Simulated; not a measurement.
**Worked example: the barrier**

An elementary step of C₂H₄Cl₂, singlet (CCl₂ + CH₄ → C₂H₄Cl₂ (CC(Cl)Cl); bonds formed: C1–H4, C1–C5; bonds broken: H4–C5). “Start” is the structure reached by relaxing down from the saddle towards the reactants; PBE0-D4/def2-TZVP structures. The saddle:

| atom | x (Å) | y (Å) | z (Å) |
| --- | --- | --- | --- |
| C1 | -0.3238 | -1.2357 | 0.0864 |
| Cl2 | 1.2610 | -1.7217 | 0.5867 |
| Cl3 | -0.5592 | -1.3992 | -1.6212 |
| H4 | -0.6728 | -0.1725 | 0.5292 |
| C5 | 0.0026 | 0.9431 | 0.1357 |
| H6 | 0.8247 | 0.8286 | -0.5587 |
| H7 | 0.3135 | 1.2759 | 1.1242 |
| H8 | -0.8460 | 1.4814 | -0.2822 |

Computed with an electronic-structure code (basis: def2-TZVPP and def2-QZVPP); correlated methods freeze the cores.

Energies in eV:

| quantity | saddle | start |
| --- | --- | --- |
| Hartree–Fock, triple zeta (X = 3) | -27128.23565 | -27129.92642 |
| Hartree–Fock, quadruple zeta (X = 4) | -27129.04259 | -27130.72756 |
| MP2 correlation, X = 3 | -20.44360 | -19.50518 |
| MP2 correlation, X = 4 | -22.12685 | -21.15932 |
| CCSD(T) correlation, X = 3 | -22.80273 | -22.03321 |

Problem. Work out the barrier at the basis limit: extrapolate Hartree–Fock as E(X) = E∞ + A exp(−7.88 √X) and the MP2 correlation as E(X) = E∞ + B X^−2.97 (the exponents that Neese and Valeev fitted for def2-TZVPP and QZVPP), then add CCSD(T) − MP2 in triple zeta.

Solution. Each step is linear, so take the differences first (saddle − start): Hartree–Fock 1.69077 (X = 3) and 1.68497 (X = 4); MP2 correlation -0.93842 and -0.96753; CCSD(T) correlation -0.76952.
Two points give E∞ = E(4) + w [E(4) − E(3)], with w = 1/(exp(7.88 (2 − √3)) − 1) = 0.1377 for Hartree–Fock and w = 1/((4/3)^2.97 − 1) = 0.7407 for the correlation.
Hartree–Fock: 1.68497 + 0.1377 × (-0.00580) = 1.6842 eV.
MP2 correlation: -0.96753 + 0.7407 × (-0.02911) = -0.9891 eV.
CCSD(T) − MP2: -0.76952 − (-0.93842) = 0.1689 eV.
Sum: 1.6842 + (-0.9891) + 0.1689 = 0.8640 eV, or 19.92 kcal/mol. Plain CCSD(T) in triple zeta gives 0.9213 eV, so the larger basis shifts the result by -0.0573 eV.

The T1 diagnostic stays at or below 0.018. The restricted Hartree–Fock reference is unstable towards an unrestricted one at one or more of these structures.

For scale, one of the runs: CCSD(T)/def2-TZVPP, 202 basis functions, launched by `dft run in.yaml --threads 4 --pin off --events-out ev --progress --plain --max-ram 9574MiB`. The run took 14 s on 4 CPU threads of an AMD EPYC 9B45 (shared host), with 2.5 GiB of host memory at its peak.
